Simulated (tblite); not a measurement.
A structure optimised at GFN2-xTB (Å):
```
C 
C   1  1.3410
C   2  1.4881  1  126.08
C   3  1.5102  2  116.95  1    26.59
C   3  1.5128  2  115.03  1   164.88
H   1  1.0805  2  123.35  3    12.63
H   1  1.0803  2  121.23  3  -166.87
H   2  1.0857  1  119.47  3  -179.45
H   3  1.1203  2   97.70  1   -85.53
H   4  1.0883  3  112.42  2   -50.51
H   4  1.0877  3  110.79  2  -173.05
H   4  1.0924  3  110.47  2    68.76
H   5  1.0933  3  109.68  2   -74.31
H   5  1.0889  3  111.38  2   168.54
H   5  1.0878  3  112.28  2    45.61
```
Z-matrix in Å and degrees, rows numbered from 1.

Charge +1 and doublet state.

(1) Read off the bonds between heavy atoms and their formal orders.

(2) Which species is it?

(3) What is the point group of this geometry?

(4) Classify the heavy atoms.

(5) What is the arrangement about C2?

(6) What is the arrangement about C1?

Results:

(1) C1–C2 (single); C2–C3 (single); C3–C4 (single); C3–C5 (single). Hydrogens: H6, H7 on C1; H8 on C2; H9 on C3; H10, H11, H12 on C4; H13, H14, H15 on C5. The orders are those of one drawing; other resonance forms can be drawn.

(2) `[CH2][CH+]C(C)C`, [C5H10]+.

(3) C1 (no symmetry element, even within 0.4 Å).

(4) C1: carbon bonded to C and 2 H; C2: carbon bonded to 2 C and H; C3: carbon bonded to 3 C and H; C4/C5: carbon bonded to C and 3 H.

(5) It has 3 neighbours (C1, C3, H8) and is planar (angles 126.1°, 119.5° and 114.4°, sum 360.0°, 0.00 Å off the plane of its three neighbours).

(6) It has 3 neighbours (C2, H6, H7) and is planar (angles 123.4°, 121.2° and 115.4°, sum 360.0°, 0.00 Å off the plane of its three neighbours).

All values are computed, not measured.

Time and hardware: the GFN2-xTB geometry optimisation behind this (15 atoms in its input) took 0.46 s (wall time) on one thread of Arm Neoverse V2, with a peak memory of 0.18 GiB. The host was shared with other jobs, which can slow a run.
